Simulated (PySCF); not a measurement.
# CF2O: levels of theory, part 4 of 4

The task, for CF2O: compare levels of theory; the runs are relaxation, vibrations and intensities, relaxation with MP2, vibrations with MP2 and relaxation with CCSD(T).

PySCF 2.14.0; relaxation, HF, def2-tzvpp, and further levels as typed in the inputs.

### Step 5. Vibrations with MP2: vibrations with MP2, HF, cc-pvtz

It takes the final geometry of step 4.

The input, run.py:

```python
from pyscf import gto, mp, scf
from pyscf.hessian import thermo
import numpy as np
mol = gto.M(atom="mol.xyz", basis="cc-pvtz", verbose=4)
mf = scf.RHF(mol).run(conv_tol=1e-9)
mol.verbose = mf.verbose = 0
x = mol.atom_coords(); n = x.size; h = np.zeros((n, n))
scan = mp.MP2(mf).nuc_grad_method().as_scanner()
def force(d): return scan(mol.set_geom_(x + d.reshape(-1, 3), unit="Bohr", inplace=False))[1].ravel()
for k in range(n): d = np.zeros(n); d[k] = 0.01; h[k] = (force(d) - force(-d)) / 0.02
h = ((h + h.T) / 2).reshape(mol.natm, 3, mol.natm, 3).transpose(0, 2, 1, 3)
f = thermo.harmonic_analysis(mol, h)
print("harmonic frequencies (1/cm):", *(f"{x.real - x.imag:.2f}" for x in f["freq_wavenumber"]))
```

Started as:

```bash
python run.py
```

The log of the run:

```text
[INPUT] num. atoms = 4
[INPUT] num. electrons = 32
[INPUT] charge = 0
[INPUT] spin (= nelec alpha-beta = 2S) = 0
[INPUT] symmetry False subgroup None
[INPUT] Mole.unit = angstrom
[INPUT] Symbol           X                Y                Z      unit          X                Y                Z       unit  Magmom
[INPUT]  1 C      0.000000500000   0.000000000000   0.040828020000 AA    0.000000944863   0.000000000000   0.077153776008 Bohr   0.0
[INPUT]  2 O     -0.000002840000   0.000000000000   1.214894650000 AA   -0.000005366822   0.000000000000   2.295818158699 Bohr   0.0
[INPUT]  3 F      1.058736810000   0.000000000000  -0.733024900000 AA    2.000722608896   0.000000000000  -1.385216303487 Bohr   0.0
[INPUT]  4 F     -1.058658920000   0.000000000000  -0.733073510000 AA   -2.000575418128   0.000000000000  -1.385308163074 Bohr   0.0

nuclear repulsion = 119.829486413093
number of shells = 36
number of NR pGTOs = 168
number of NR cGTOs = 120
basis = cc-pvtz
ecp = {}

******** <class 'pyscf.scf.hf.RHF'> ********
method = RHF
initial guess = minao
damping factor = 0
level_shift factor = 0
DIIS = <class 'pyscf.scf.diis.CDIIS'>
diis_start_cycle = 1
diis_space = 8
diis_damp = 0
SCF conv_tol = 1e-09
SCF conv_tol_grad = None
SCF max_cycles = 50
direct_scf = True
direct_scf_tol = 1e-13
Set gradient conv threshold to 3.16228e-05
Initial guess from minao.
init E= -312.434359110328
  HOMO = -0.479872685734753  LUMO = 0.104520885919664  gap/eV = 15.90216
cycle= 1 E= -311.559823196981  delta_E= 0.875  |g|= 0.967  |ddm|= 1.64
  HOMO = -0.506491084104038  LUMO = 0.0634252358548864  gap/eV = 15.50821
cycle= 2 E= -311.66021967092  delta_E= -0.1  |g|= 0.698  |ddm|= 0.694
  HOMO = -0.567990901781457  LUMO = 0.140855902426729  gap/eV = 19.28870
cycle= 3 E= -311.735359867488  delta_E= -0.0751  |g|= 0.0682  |ddm|= 0.256
  HOMO = -0.545212520039639  LUMO = 0.163373941701357  gap/eV = 19.28162
cycle= 4 E= -311.736614995068  delta_E= -0.00126  |g|= 0.0313  |ddm|= 0.0476
  HOMO = -0.552830511793138  LUMO = 0.163081396107073  gap/eV = 19.48096
cycle= 5 E= -311.736933137711  delta_E= -0.000318  |g|= 0.0106  |ddm|= 0.0232
  HOMO = -0.554398618147893  LUMO = 0.162299815110879  gap/eV = 19.50236
cycle= 6 E= -311.736992978944  delta_E= -5.98e-05  |g|= 0.0051  |ddm|= 0.00975
  HOMO = -0.555302599125046  LUMO = 0.162590434439315  gap/eV = 19.53486
cycle= 7 E= -311.737010737266  delta_E= -1.78e-05  |g|= 0.00119  |ddm|= 0.00706
  HOMO = -0.555587973476781  LUMO = 0.162761360899701  gap/eV = 19.54728
cycle= 8 E= -311.737011684388  delta_E= -9.47e-07  |g|= 0.000207  |ddm|= 0.00179
  HOMO = -0.555622719218416  LUMO = 0.16275777619567  gap/eV = 19.54813
cycle= 9 E= -311.737011707124  delta_E= -2.27e-08  |g|= 4.51e-05  |ddm|= 0.000265
  HOMO = -0.555629407510779  LUMO = 0.162752730951004  gap/eV = 19.54817
cycle= 10 E= -311.737011708232  delta_E= -1.11e-09  |g|= 8.49e-06  |ddm|= 5.57e-05
  HOMO = -0.555631355163843  LUMO = 0.162753084775707  gap/eV = 19.54824
cycle= 11 E= -311.73701170827  delta_E= -3.77e-11  |g|= 2.38e-06  |ddm|= 1.04e-05
  HOMO = -0.555631216904013  LUMO = 0.162752859015431  gap/eV = 19.54823
Extra cycle  E= -311.73701170827  delta_E= -2.27e-13  |g|= 1.31e-06  |ddm|= 1.54e-06
converged SCF energy = -311.73701170827
harmonic frequencies (1/cm): 595.01 630.01 798.00 985.58 1279.26 1984.47
```

It took 3.9 min on 4 threads of AMD EPYC 7R43 (Zen 3), shared host.

Harmonic frequencies from the force constants, with isotope-averaged masses (PySCF's default) and rigid motions projected out (i: imaginary):

| mode | cm⁻¹ |
| --- | --- |
| 1 | 595 |
| 2 | 630 |
| 3 | 798 |
| 4 | 986 |
| 5 | 1279 |
| 6 | 1984 |

### Step 6. Results

The summary covers parts 1 to 4.

| quantity | value |
| --- | --- |
| harmonic frequencies (step 3) | 644 to 2148 cm⁻¹ |
| zero-point energy (step 3) | 0.428 eV |
| harmonic frequencies (step 5) | 595 to 1984 cm⁻¹ |
| zero-point energy (step 5) | 0.389 eV |

In step 3 all modes are real: a minimum. In step 5 all modes are real: a minimum.
